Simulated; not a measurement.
fcc Co (high-temperature phase)

Level of theory: r²SCAN-D4 (plane waves, PAW).

Settings: plane-wave cutoff 500 eV, 36×36×36 k mesh, Fermi–Dirac smearing 0.1 eV, spin-polarised with parallel moments, scalar-relativistic PAW data made under PBE.

Cell (relaxed at this level):

```
Co
1.0
    0.00000     1.75122     1.75122
    1.75122     0.00000     1.75122
    1.75122     1.75122     0.00000
Co
1
Direct
  0.00000   0.00000   0.00000
```

```yaml
band_gap: none
```

Note: a magnet's gap depends somewhat on the PAW data; the magnetic order was assumed, not searched for or taken from measurement.

The program is a code for electronic structure.
